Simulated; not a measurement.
# Cu–CH₃, triplet in def2-SVP: errors against UCCSDT(Q)

Geometry: a PBE0/def2-TZVP stationary point for this spin, not checked as a minimum.

```xyz
5

Cu   -0.3921    0.0029    0.0025
C     1.5952   -0.0120   -0.0100
H     1.8964   -1.0612   -0.0068
H     1.9139    0.5136    0.8921
H     1.9024    0.5047   -0.9213
```

Basis def2-SVP. Only valence electrons are correlated (noble-gas cores frozen), which leaves 18 electrons in 50 orbitals. Prefix R: restricted or restricted open-shell reference; prefix U: unrestricted. Active spaces: valence = (18e, 13o) chosen from the atoms' valence shells. No spin–orbit coupling is included, and no scalar relativity. The metal's outer-core shells are frozen, which leaves out core–valence correlation.

Full CI isn't at hand for all of this; UCCSDT(Q) serves as the reference, and is uncertain by about the last step of the cluster series. The frozen core follows each run's orbitals, which can shift R against U totals by a few meV for light atoms and by up to 0.1 eV past Ca.

* UHF ⟨S²⟩: 2.005
* T1 diagnostic (RCCSD): 0.0815
* largest doubles amplitude (RCCSD): 0.055
* T1 diagnostic (UCCSD): 0.0766

Task: From what is known of these methods and the diagnostics, rank them by the size of their error in total energy against UCCSDT(Q) in def2-SVP, smallest first (an estimate: the text doesn't fix the numbers).
A. UCCSDT
B. UCCSD
C. UCCSD(T)
D. UHF
E. UMP2

Result: A (20 meV), C (58 meV), B (413 meV), E (1104 meV), D (11060 meV).

All errors are against UCCSDT(Q) in def2-SVP. T1 is large (0.082) while the doubles stay small, which points to orbital relaxation. Within each family the higher level lies nearer, as is usual though not guaranteed.

Natural occupations of CASSCF (valence space) about the gap: 1.982 1.980 1.980 1.002 1.000 0.021 0.019 0.019; effectively unpaired electrons, Σ n²(2−n)², 2.01.

Run times: 74 timed runs behind this (inputs of 5 atoms; 1 unconverged or failed) lasted 0.79 s to 3.3 min of wall time each (median 22 s), on 1 to 2 threads of AMD EPYC 7R13, plus one NVIDIA H100 GPU for 15 of the runs. For example: PBE0/def2-SVP (5 runs), 1.5 to 23 s each on one thread; CCSDT(Q)/def2-SVP (9 runs), 16 s to 2.4 min each on one NVIDIA H100 GPU, with 2 threads. The times give a sense of scale, and aren't a controlled comparison. The hosts and some GPUs were shared, so the times are rough. The program was a development build.
